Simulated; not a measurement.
Input (LC-wPBE/def2-TZVPD):

Input:
```yaml
crystal:
  periodic: [false, false, false]
  atoms:
    - {symbol: H, position_ang: [0.01116471, -0.02286316, 2.10006054]}
    - {symbol: N, position_ang: [0.00552309, 0.00699052, 1.09243157]}
    - {symbol: C, position_ang: [-0.01584127, 1.14164578, 0.26594390]}
    - {symbol: C, position_ang: [0.01804917, -1.10159074, 0.27979305]}
    - {symbol: C, position_ang: [-0.01776430, 0.81027342, -1.07692710]}
    - {symbol: C, position_ang: [0.00437150, -0.63979611, -1.02364815]}
    - {symbol: H, position_ang: [-0.02792192, 2.11063355, 0.75657241]}
    - {symbol: H, position_ang: [0.03526148, -2.09640134, 0.70960952]}
    - {symbol: H, position_ang: [0.00994351, -1.30349671, -1.88423371]}
basis:
  gaussian:
    orbitals: def2-TZVPD
hamiltonian:
  xc: {name: LC-wPBE}
total_charge: -1
output: {forces: true}
```

End of the output:

```
mean field evaluation 16: about -5698.9598 eV, gradient 8.1e-4 eV
mean field -5698.95977375 eV, -209.4329087916 hartree, gradient 3.0e-5 eV, S^2 0.000000; 0 other end points of the search recorded, 0 dependent functions left out
the calculation of the forces begins
reference -5698.95977376 eV, -209.4329087919 hartree; 18, 18 occupied and 203, 203 virtual orbitals, 1079 factors
Total energy: -5698.95977376 eV, -209.4329087919 hartree
Atom 0 at     0.011165    -0.022863     2.100061 Å, force    -0.002118     0.067243    -0.214392 eV/Å
Atom 1 at     0.005523     0.006991     1.092432 Å, force     0.000435    -0.133051    -0.304824 eV/Å
Atom 2 at    -0.015841     1.141646     0.265944 Å, force     0.007606    -0.576021    -0.209271 eV/Å
Atom 3 at     0.018049    -1.101591     0.279793 Å, force    -0.011060     0.657965    -0.221268 eV/Å
Atom 4 at    -0.017764     0.810273    -1.076927 Å, force     0.004106    -0.121382     0.441716 eV/Å
Atom 5 at     0.004372    -0.639796    -1.023648 Å, force     0.001352     0.101875     0.560512 eV/Å
Atom 6 at    -0.027922     2.110634     0.756572 Å, force    -0.000341     0.018535    -0.011858 eV/Å
Atom 7 at     0.035261    -2.096401     0.709610 Å, force    -0.000066    -0.010351    -0.043057 eV/Å
Atom 8 at     0.009944    -1.303497    -1.884234 Å, force     0.000085    -0.004814     0.002442 eV/Å
Dipole moment:     0.017307    -0.714332     1.268959 e Å
```

It need not be the lowest isomer of its formula. Whether it binds its extra electron was not tested at this geometry.
